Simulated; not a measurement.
**Counterpoise correction, worked out**

The pair of HCl (SMILES Cl, atoms 1–2) and C₃H₆ (SMILES C1CC1, atoms 3–11), both closed shells, in one local arrangement (a lower one may exist), relaxed at PBE0-D4/def2-TZVP:

```
11
angstrom
Cl 0.8778 1.2335 -2.9378
H 0.5351 0.7514 -1.7911
C -0.3361 0.6091 0.3342
C 0.2490 -0.7286 -0.0524
C -0.3822 -0.5396 1.2887
H 0.3470 1.4211 0.5515
H -1.2634 0.9162 -0.1337
H 1.3273 -0.8211 -0.0957
H -0.2820 -1.3267 -0.7827
H -1.3406 -1.0106 1.4656
H 0.2681 -0.5046 2.1533
```

Basis: def2-TZVPPD; cores frozen in the correlated methods.

CCSD(T) total energies in eV:

| system | geometry | basis functions | energy |
| --- | --- | --- | --- |
| pair | pair | all | -15728.54815 |
| HCl | as in the pair | all (partner as ghosts) | -12526.33710 |
| C₃H₆ | as in the pair | all (partner as ghosts) | -3202.08750 |
| HCl | as in the pair | its own | -12526.31665 |
| C₃H₆ | as in the pair | its own | -3202.07719 |
| HCl | free (PBE0-D4 minimum) | its own | -12526.32010 |
| C₃H₆ | free (PBE0-D4 minimum) | its own | -3202.07789 |

**Question.** Work out the interaction energy with and without the counterpoise correction, the superposition error, and the binding energy from the relaxed fragments.

**Answer.** Without correction: -15728.54815 − (-12526.31665) − (-3202.07719) = -0.15431 eV.
With correction (each fragment in the whole basis): -15728.54815 − (-12526.33710) − (-3202.08750) = -0.12355 eV = -2.85 kcal/mol.
The superposition error is the difference, 0.03076 eV, 20 % of the uncorrected value: each fragment borrows its partner's functions.
Deformation from the free shapes: 0.00345 eV for HCl and 0.00070 eV for C₃H₆.
Binding energy from relaxed fragments: -0.12355 + 0.00345 + 0.00070 = -0.11940 eV = -2.75 kcal/mol (electronic, without zero-point energy; negative means bound). For comparison, the corrected interaction energy by CCSD(T) at an estimated basis limit (MP2 extrapolated from triple and quadruple zeta, plus CCSD(T) − MP2 in triple zeta) is -0.142 eV; triple zeta with the correction binds less.

The T1 diagnostic stays at or below 0.008.

For scale, one of the runs: CCSD(T)/def2-TZVPPD, 281 basis functions, launched by `dft run in.yaml --threads 4 --pin off --events-out ev --progress --plain --max-ram 9574MiB`. Time: 2.8 min of wall clock on 4 CPU threads of an Arm Neoverse V1; the host was shared. Peak host memory: 8.1 GiB.
